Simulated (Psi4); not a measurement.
# C2H3NO (Nitrosoethylene): r2SCAN/6-31G (sweep point 3)

Aim: the energy change on altering one bond length of C2H3NO (Nitrosoethylene) at r2SCAN/6-31G (sweep point 3), from 2 runs. 

The calculation is run with Psi4 1.11.

## (1) Starting point

C2H3NO: 7 atoms, total charge 0, spin state singlet. SMILES: `C=CN=O`. The coordinates come from a PBE0-D4/def2-TZVP relaxation. This is one conformer, not always the lowest.

Bond lengths: C1–C2 1.328 Å, C2–N3 1.420 Å, N3–O4 1.204 Å, C1–H5 1.082 Å, C1–H6 1.084 Å, C2–H7 1.088 Å. Angles: C1–C2–N3 116.9°, C2–N3–O4 113.9°, C1–C2–H7 125.8°, N3–C2–H7 117.3°, C2–C1–H5 122.0°, C2–C1–H6 119.3°, H5–C1–H6 118.6°.

## (2) The energy at r2SCAN/6-31G (sweep point 3)

Input file job.in:

```
memory 1600 MB

molecule molecule1 {
  0 1
  C      0.15467408     1.88415143    -0.73096496
  C     -0.18018539    -0.19675828     0.63264251
  N      0.25826887    -2.53998088    -0.59885421
  O     -0.07515441    -4.35523290     0.73183424
  H     -0.13568234     3.75214571     0.05038010
  H      0.73697429     1.71846025    -2.68874012
  H     -0.75891401    -0.26278531     2.60370245
  units au
  symmetry c1
}

set {
  puream               true
  scf_type             pk
  dft_radial_points    99
  dft_spherical_points 590
}

e, wfn = energy("r2scan/6-31G", return_wfn=True)
print_variables()
```

Launch:

```sh
$ psi4 -i job.in -o job.out -n 1
```

job.out (excerpt; [...] marks lines left out):

```text
[...]
  Running in c1 symmetry.
[...]
  Nuclear repulsion =  105.234272968232332
[...]
  Multiplicity = 1
[...]
  Nalpha       = 15
  Nbeta        = 15
[...]
    Number of basis functions: 42
[...]
   @RKS iter   1:  -207.54366413820449   -2.40334e-01   1.22548e-02 DIIS/ADIIS
[...]
   @RKS iter   9:  -207.68850121044886   -8.89003e-09   5.23490e-07 DIIS
[...]
    Orbital Energies [Eh]
    ---------------------
    Doubly Occupied:
       1A    -19.020464     2A    -14.282976     3A    -10.094315
       4A    -10.091474     5A     -1.154884     6A     -0.817229
       7A     -0.677393     8A     -0.551979     9A     -0.481657
      10A     -0.455812    11A     -0.437218    12A     -0.393764
      13A     -0.360490    14A     -0.293281    15A     -0.182118
[...]
  @RKS Final Energy:  -207.68850121044886
   => Energetics <=
    Nuclear Repulsion Energy =            105.2342729682323323
    One-Electron Energy =                -489.5152884336984016
    Two-Electron Energy =                 203.8432305406142859
    DFT Exchange-Correlation Energy =     -27.2507162855970932
    Empirical Dispersion Energy =           0.0000000000000000
    VV10 Nonlocal Energy =                  0.0000000000000000
    Total Energy =                       -207.6885012104488624
[...]
 Multipole Moments:
 ------------------------------------------------------------------------------------
     Multipole            Electronic (a.u.)      Nuclear  (a.u.)        Total (a.u.)
 ------------------------------------------------------------------------------------
 L = 1.  Multiply by 2.5417464519 to convert [e a0] to [Debye]
 Dipole X            :          0.0473702           -0.1296982           -0.0823280
 Dipole Y            :         -3.2772710            4.6587747            1.3815037
 Dipole Z            :          0.1976388           -0.0693904            0.1282484
 Magnitude           :                                                    1.3898842
[...]
```

It took 15 s on 1 thread of Intel Xeon at 2.70GHz, shared host; peak memory 1.3 GiB.

## (3) The distorted shape at the same level

Input file input.dat:

```
memory 1600 mb

molecule molecule1 {
  0 1
  C      0.29985985     0.95011083    -1.12165639
  C     -0.03499962    -1.13079888     0.24195108
  N      0.40345464    -3.47402148    -0.98954564
  O      0.07003136    -5.28927350     0.34114281
  H     -0.13568234     3.75214571     0.05038010
  H      0.88216006     0.78441965    -3.07943155
  H     -0.61372824    -1.19682592     2.21301102
  units bohr
  symmetry c1
}

set {
  basis                6-31G
  reference            rks
  puream               true
  scf_type             pk
  dft_radial_points    99
  dft_spherical_points 590
}

e_tot, wfn = energy('r2scan', return_wfn=True)
print_variables()
```

Launch:

```sh
$ psi4 -i input.dat -o output.dat -n 1
```

output.dat (excerpt; [...] marks lines left out):

```text
[...]
  Running in c1 symmetry.
[...]
  Nuclear repulsion =  103.651322986512383
[...]
  Multiplicity = 1
[...]
  Nalpha       = 15
  Nbeta        = 15
[...]
    Number of basis functions: 42
[...]
   @RKS iter   1:  -207.43675481125473   -2.78580e-01   1.26785e-02 ADIIS/DIIS
[...]
   @RKS iter  10:  -207.60941525053380   -4.93679e-09   2.28971e-07 DIIS
[...]
    Orbital Energies [Eh]
    ---------------------
    Doubly Occupied:
       1A    -19.026019     2A    -14.289445     3A    -10.132539
       4A    -10.098909     5A     -1.160331     6A     -0.821972
       7A     -0.666726     8A     -0.553694     9A     -0.475463
      10A     -0.444682    11A     -0.442168    12A     -0.365961
      13A     -0.343367    14A     -0.296816    15A     -0.187436
[...]
  @RKS Final Energy:  -207.60941525053380
   => Energetics <=
    Nuclear Repulsion Energy =            103.6513229865123833
    One-Electron Energy =                -486.2594306996352316
    Two-Electron Energy =                 202.1089114564246643
    DFT Exchange-Correlation Energy =     -27.1102189938355878
    Empirical Dispersion Energy =           0.0000000000000000
    VV10 Nonlocal Energy =                  0.0000000000000000
    Total Energy =                       -207.6094152505338002
[...]
 Multipole Moments:
 ------------------------------------------------------------------------------------
     Multipole            Electronic (a.u.)      Nuclear  (a.u.)        Total (a.u.)
 ------------------------------------------------------------------------------------
 L = 1.  Multiply by 2.5417464519 to convert [e a0] to [Debye]
 Dipole X            :          0.1285171           -0.1979015           -0.0693844
 Dipole Y            :         -3.8599741            5.0975547            1.2375805
 Dipole Z            :         -0.0140849            0.1141430            0.1000581
 Magnitude           :                                                    1.2435560
[...]
```

Run time: 16 s. Hardware: 1 thread of Intel Xeon at 2.70GHz, shared host; peak memory 1.3 GiB.

## (4) Summary of results

Level: r2SCAN/6-31G (sweep point 3).

| quantity | value |
| --- | --- |
| first shape: total energy | -207.68850 Eh |
| first shape: dipole moment | 3.53 D |
| first shape: HOMO energy | -4.96 eV |
| first shape: LUMO energy | -3.67 eV |
| first shape: HOMO–LUMO gap | 1.28 eV |
| distorted shape: total energy | -207.60942 Eh |
| distorted shape: dipole moment | 3.16 D |
| distorted shape: HOMO energy | -5.10 eV |
| distorted shape: LUMO energy | -3.77 eV |
| distorted shape: HOMO–LUMO gap | 1.33 eV |
| energy change with the C1–H5 bond stretched from 1.082 to 1.624 Å | 2.152 eV |

One bond (distorted shape) is far stretched, which a spin-restricted single reference describes badly; a broken-symmetry solution may lie lower. With the C1–H5 bond stretched from 1.082 to 1.624 Å the energy rises by 2.15 eV (50 kcal/mol). The first shape isn't relaxed at this level, so the change isn't measured from a minimum. A restricted reference can't describe the breaking bond well at this length.
